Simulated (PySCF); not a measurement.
# CH₇F₄N, a solvent cluster: interaction energy, part 4 of 4

PySCF 2.14.0. Atoms count from 0, parts from 1. The steps go on from the part before.

### Step 7. Counterpoise and decomposition: B3LYP-D3(BJ)/def2-SVPD, 1500 fs

Job settings and geometry (Å):

```
{"job": {"kind": "inter", "xc": "B3LYP", "basis": "def2-SVPD", "disp": "d3bj"}, "charge": 0, "multiplicity": 1, "parts": [{"atoms": "0-4", "charge": 0, "multiplicity": 1}, {"atoms": "5-6", "charge": 0, "multiplicity": 1}, {"atoms": "7-8", "charge": 0, "multiplicity": 1}, {"atoms": "9-10", "charge": 0, "multiplicity": 1}, {"atoms": "11-12", "charge": 0, "multiplicity": 1}]}
C     -0.687731     2.837227    -1.824372
N     -0.037247     2.690116    -0.772411
H     -1.454786     2.196300    -2.175813
H     -0.584543     3.656198    -2.565124
H      0.688332     3.392479    -0.647066
F      0.291403     0.368709     0.265334
H      0.267611     1.232121    -0.122332
F     -1.235153    -1.398555    -0.403808
H     -0.430845    -1.084456     0.076561
F      0.982069     0.541567    -3.578982
H      0.420360    -0.248175    -3.517343
F     -0.429778    -1.546169    -2.794196
H     -0.965056    -1.729646    -2.066787
```

With the program's defaults for keys left out, this is: B3LYP-D3(BJ)/def2-SVPD interaction energy, counterpoise and uncorrected, gas phase.

The log of the run:

```text
part 1, own basis, geometry of the cluster
coarse grid: 4008 points
cycle   1  E = -94.5263342157  dE =  1.083e-01  |g| = 3.088e-01  |ddm| = 2.991e+00
cycle   2  E = -94.4770888620  dE =  4.925e-02  |g| = 5.591e-01  |ddm| = 1.738e+00
cycle   3  E = -94.5495688452  dE = -7.248e-02  |g| = 6.294e-02  |ddm| = 1.082e+00
cycle   4  E = -94.5505103504  dE = -9.415e-04  |g| = 1.903e-02  |ddm| = 8.408e-02
cycle   5  E = -94.5505983909  dE = -8.804e-05  |g| = 2.416e-03  |ddm| = 1.910e-02
cycle   6  E = -94.5505997309  dE = -1.340e-06  |g| = 3.244e-04  |ddm| = 3.009e-03
final grid: 38320 points
cycle   7  E = -94.5639997597  dE = -9.995e-06  |g| = 3.220e-03  |ddm| = 4.090e-02
cycle   8  E = -94.5639979474  dE =  1.812e-06  |g| = 4.325e-03  |ddm| = 1.373e-02
cycle   9  E = -94.5640021740  dE = -4.227e-06  |g| = 9.614e-04  |ddm| = 8.543e-03
cycle  10  E = -94.5640023879  dE = -2.140e-07  |g| = 1.012e-04  |ddm| = 1.022e-03
cycle  11  E = -94.5640023904  dE = -2.446e-09  |g| = 1.309e-05  |ddm| = 1.266e-04
cycle  12  E = -94.5640023904  dE = -4.522e-11  |g| = 2.000e-06  |ddm| = 2.516e-05
converged SCF energy = -94.5640023904

part 2, own basis, geometry of the cluster
coarse grid: 1712 points
cycle   1  E = -100.3298639271  dE = -5.349e-02  |g| = 4.532e-01  |ddm| = 9.609e-01
cycle   2  E = -100.2775961850  dE =  5.227e-02  |g| = 7.457e-01  |ddm| = 6.639e-01
cycle   3  E = -100.3668784625  dE = -8.928e-02  |g| = 2.479e-02  |ddm| = 3.884e-01
cycle   4  E = -100.3669795088  dE = -1.010e-04  |g| = 3.451e-03  |ddm| = 1.773e-02
cycle   5  E = -100.3669811277  dE = -1.619e-06  |g| = 3.631e-04  |ddm| = 1.565e-03
final grid: 16976 points
cycle   6  E = -100.3763060615  dE = -1.393e-05  |g| = 7.361e-04  |ddm| = 8.372e-03
cycle   7  E = -100.3763060979  dE = -3.638e-08  |g| = 7.573e-04  |ddm| = 7.346e-04
cycle   8  E = -100.3763061850  dE = -8.707e-08  |g| = 1.945e-04  |ddm| = 4.976e-04
cycle   9  E = -100.3763061909  dE = -5.875e-09  |g| = 8.578e-06  |ddm| = 9.455e-05
cycle  10  E = -100.3763061909  dE = -1.715e-11  |g| = 2.151e-06  |ddm| = 7.957e-06
converged SCF energy = -100.3763061909

part 3, own basis, geometry of the cluster
coarse grid: 1712 points
cycle   1  E = -100.3241701599  dE = -7.580e-02  |g| = 4.574e-01  |ddm| = 9.279e-01
cycle   2  E = -100.2625385790  dE =  6.163e-02  |g| = 7.855e-01  |ddm| = 6.886e-01
cycle   3  E = -100.3631630543  dE = -1.006e-01  |g| = 2.549e-02  |ddm| = 4.061e-01
cycle   4  E = -100.3632712127  dE = -1.082e-04  |g| = 4.158e-03  |ddm| = 1.848e-02
cycle   5  E = -100.3632736102  dE = -2.397e-06  |g| = 4.124e-04  |ddm| = 1.846e-03
final grid: 16976 points
cycle   6  E = -100.3730789560  dE = -1.187e-05  |g| = 1.055e-03  |ddm| = 6.827e-03
cycle   7  E = -100.3730788241  dE =  1.319e-07  |g| = 1.385e-03  |ddm| = 1.286e-03
cycle   8  E = -100.3730791222  dE = -2.981e-07  |g| = 1.506e-04  |ddm| = 7.698e-04
cycle   9  E = -100.3730791260  dE = -3.891e-09  |g| = 9.613e-06  |ddm| = 9.543e-05
cycle  10  E = -100.3730791261  dE = -1.955e-11  |g| = 1.593e-06  |ddm| = 7.338e-06
converged SCF energy = -100.3730791261

part 4, own basis, geometry of the cluster
coarse grid: 1712 points
cycle   1  E = -100.3271178274  dE = -6.711e-02  |g| = 4.555e-01  |ddm| = 9.409e-01
cycle   2  E = -100.2695949731  dE =  5.752e-02  |g| = 7.684e-01  |ddm| = 6.779e-01
cycle   3  E = -100.3652568700  dE = -9.566e-02  |g| = 2.523e-02  |ddm| = 3.985e-01
cycle   4  E = -100.3653622472  dE = -1.054e-04  |g| = 3.852e-03  |ddm| = 1.817e-02
cycle   5  E = -100.3653642883  dE = -2.041e-06  |g| = 3.905e-04  |ddm| = 1.724e-03
final grid: 16976 points
cycle   6  E = -100.3747273521  dE = -1.243e-05  |g| = 5.688e-04  |ddm| = 7.510e-03
cycle   7  E = -100.3747274183  dE = -6.620e-08  |g| = 1.046e-04  |ddm| = 5.022e-04
cycle   8  E = -100.3747274183  dE = -6.403e-11  |g| = 1.091e-04  |ddm| = 1.042e-04
cycle   9  E = -100.3747274201  dE = -1.829e-09  |g| = 1.555e-05  |ddm| = 6.453e-05
cycle  10  E = -100.3747274202  dE = -4.289e-11  |g| = 1.187e-06  |ddm| = 8.695e-06
converged SCF energy = -100.3747274202

part 5, own basis, geometry of the cluster
coarse grid: 1712 points
cycle   1  E = -100.3318941170  dE = -3.771e-02  |g| = 4.522e-01  |ddm| = 9.839e-01
cycle   2  E = -100.2840799011  dE =  4.781e-02  |g| = 7.263e-01  |ddm| = 6.518e-01
cycle   3  E = -100.3680197180  dE = -8.394e-02  |g| = 2.418e-02  |ddm| = 3.799e-01
cycle   4  E = -100.3681152249  dE = -9.551e-05  |g| = 3.093e-03  |ddm| = 1.725e-02
cycle   5  E = -100.3681165094  dE = -1.284e-06  |g| = 3.415e-04  |ddm| = 1.430e-03
final grid: 16976 points
cycle   6  E = -100.3767980972  dE = -1.253e-05  |g| = 1.737e-03  |ddm| = 8.312e-03
cycle   7  E = -100.3767976341  dE =  4.631e-07  |g| = 2.524e-03  |ddm| = 2.050e-03
cycle   8  E = -100.3767986326  dE = -9.985e-07  |g| = 5.623e-05  |ddm| = 1.323e-03
cycle   9  E = -100.3767986332  dE = -6.462e-10  |g| = 5.548e-06  |ddm| = 4.702e-05
converged SCF energy = -100.3767986332

part 1, own basis, relaxed alone: E = -94.5672418769 (as before)

part 2, own basis, relaxed alone: E = -100.3767447041 (as before)

part 3, own basis, relaxed alone: E = -100.3767447041 (as before)

part 4, own basis, relaxed alone: E = -100.3767447041 (as before)

part 5, own basis, relaxed alone: E = -100.3767447041 (as before)

cluster
final grid: 106224 points
cycle   1  E = -496.1189062208  dE = -5.963e-02  |g| = 9.689e-02  |ddm| = 1.734e+00
cycle   2  E = -496.1156553568  dE =  3.251e-03  |g| = 1.596e-01  |ddm| = 2.264e-01
cycle   3  E = -496.1212294133  dE = -5.574e-03  |g| = 2.362e-02  |ddm| = 1.474e-01
cycle   4  E = -496.1213428517  dE = -1.134e-04  |g| = 5.515e-03  |ddm| = 2.958e-02
cycle   5  E = -496.1213483942  dE = -5.542e-06  |g| = 2.481e-03  |ddm| = 8.894e-03
cycle   6  E = -496.1213494648  dE = -1.071e-06  |g| = 6.268e-04  |ddm| = 2.160e-03
cycle   7  E = -496.1213495308  dE = -6.602e-08  |g| = 1.590e-04  |ddm| = 6.305e-04
cycle   8  E = -496.1213495361  dE = -5.315e-09  |g| = 2.618e-05  |ddm| = 1.650e-04
cycle   9  E = -496.1213495362  dE = -1.000e-10  |g| = 1.726e-05  |ddm| = 3.955e-05
converged SCF energy = -496.1213495362

part 1 in the basis of the cluster
final grid: 106224 points
cycle   1  E = -94.5654014452  dE = -1.400e-03  |g| = 3.282e-03  |ddm| = 1.264e+00
cycle   2  E = -94.5654055363  dE = -4.091e-06  |g| = 2.638e-03  |ddm| = 6.472e-02
cycle   3  E = -94.5654065651  dE = -1.029e-06  |g| = 1.637e-03  |ddm| = 4.842e-03
cycle   4  E = -94.5654071031  dE = -5.380e-07  |g| = 5.094e-04  |ddm| = 2.749e-03
cycle   5  E = -94.5654071694  dE = -6.627e-08  |g| = 3.717e-05  |ddm| = 6.251e-04
cycle   6  E = -94.5654071697  dE = -3.530e-10  |g| = 5.679e-06  |ddm| = 6.288e-05
converged SCF energy = -94.5654071697

part 2 in the basis of the cluster
final grid: 106224 points
cycle   1  E = -100.3774848050  dE = -1.184e-03  |g| = 1.985e-03  |ddm| = 4.715e-01
cycle   2  E = -100.3774858903  dE = -1.085e-06  |g| = 1.411e-03  |ddm| = 1.678e-02
cycle   3  E = -100.3774861025  dE = -2.122e-07  |g| = 7.971e-04  |ddm| = 1.310e-03
cycle   4  E = -100.3774862019  dE = -9.938e-08  |g| = 1.788e-05  |ddm| = 5.507e-04
cycle   5  E = -100.3774862019  dE = -4.756e-11  |g| = 1.604e-06  |ddm| = 1.637e-05
converged SCF energy = -100.3774862019

part 3 in the basis of the cluster
final grid: 106224 points
cycle   1  E = -100.3738995740  dE = -8.232e-04  |g| = 1.789e-03  |ddm| = 3.552e-01
cycle   2  E = -100.3739002769  dE = -7.028e-07  |g| = 1.679e-03  |ddm| = 1.505e-02
cycle   3  E = -100.3739006684  dE = -3.915e-07  |g| = 5.858e-04  |ddm| = 1.523e-03
cycle   4  E = -100.3739007233  dE = -5.492e-08  |g| = 1.325e-05  |ddm| = 4.531e-04
cycle   5  E = -100.3739007233  dE = -2.768e-11  |g| = 1.278e-06  |ddm| = 1.255e-05
converged SCF energy = -100.3739007233

part 4 in the basis of the cluster
final grid: 106224 points
cycle   1  E = -100.3753223948  dE = -5.970e-04  |g| = 1.323e-03  |ddm| = 3.294e-01
cycle   2  E = -100.3753229160  dE = -5.213e-07  |g| = 1.160e-03  |ddm| = 1.108e-02
cycle   3  E = -100.3753230949  dE = -1.788e-07  |g| = 4.557e-04  |ddm| = 9.770e-04
cycle   4  E = -100.3753231282  dE = -3.333e-08  |g| = 9.277e-06  |ddm| = 3.502e-04
cycle   5  E = -100.3753231282  dE = -1.364e-11  |g| = 1.007e-06  |ddm| = 1.129e-05
converged SCF energy = -100.3753231282

part 5 in the basis of the cluster
final grid: 106224 points
cycle   1  E = -100.3777732468  dE = -9.799e-04  |g| = 1.776e-03  |ddm| = 3.823e-01
cycle   2  E = -100.3777742839  dE = -1.037e-06  |g| = 1.071e-03  |ddm| = 1.491e-02
cycle   3  E = -100.3777743767  dE = -9.275e-08  |g| = 7.495e-04  |ddm| = 1.202e-03
cycle   4  E = -100.3777744640  dE = -8.733e-08  |g| = 1.849e-05  |ddm| = 4.614e-04
cycle   5  E = -100.3777744640  dE = -5.214e-11  |g| = 1.386e-06  |ddm| = 1.745e-05
converged SCF energy = -100.3777744640

Interaction energy (kcal/mol)
  counterpoise      -35.461
  uncorrected       -38.594
  dispersion part    -3.170
  deformation         5.840
  binding           -29.620

Decomposition of the uncorrected value (kcal/mol)
  electrostatic     -51.723
  Pauli              55.253
  orbital           -38.954
  dispersion         -3.170

Charge of each part in the cluster: 0.075 -0.025 -0.015 -0.028 -0.007
```

Run time: 57 s. Hardware: 1 thread of Arm Neoverse N1, shared host; peak memory 0.56 GiB.

Counterpoise interaction energy: -35.46 kcal/mol.

### Step 8. Side by side

Energies in kcal/mol, with wall time:

```tsv
run	counterpoise	BSSE	electrostatic	Pauli	orbital	dispersion	time
B3LYP-D3(BJ)/def2-SVPD, 375 fs	-28.94	3.43	-56.25	72.02	-45.38	-2.77	57 s
B3LYP-D3(BJ)/def2-SVPD, 600 fs	-35.90	3.59	-64.50	79.95	-51.58	-3.37	60 s
B3LYP-D3(BJ)/def2-SVPD, 825 fs	-31.37	2.68	-45.97	49.21	-34.48	-2.80	60 s
B3LYP-D3(BJ)/def2-SVPD, 1050 fs	-39.18	2.87	-51.72	52.23	-39.56	-3.00	57 s
B3LYP-D3(BJ)/def2-SVPD, 1275 fs	-29.39	4.07	-78.87	113.5	-63.81	-4.26	59 s
B3LYP-D3(BJ)/def2-SVPD, 1500 fs	-35.46	3.13	-51.72	55.25	-38.95	-3.17	57 s
```

### Step 9. What came out

What follows sums up all 4 parts.

| quantity | value |
| --- | --- |
| interaction energy, counterpoise (B3LYP-D3(BJ)/def2-SVPD, 375 fs) | -28.94 kcal/mol |
| superposition error | 3.43 kcal/mol |
| binding energy (with deformation) | -20.18 kcal/mol |
| range of the interaction energy over the runs of this table | -39.18 to -28.94 kcal/mol |

**Reading.** The attractive terms split as electrostatic 54 %, orbital 43 %, dispersion 3 %, against 72.02 kcal/mol of Pauli repulsion. The geometry is that of tight binding, not a minimum at this level, so the binding values are rough. A part with a negative deformation was relaxed at another level. The interaction energy runs from -39.18 (B3LYP-D3(BJ)/def2-SVPD, 1050 fs) to -28.94 kcal/mol (B3LYP-D3(BJ)/def2-SVPD, 375 fs); the frames are unrelaxed snapshots, so the spread is that of the geometry.
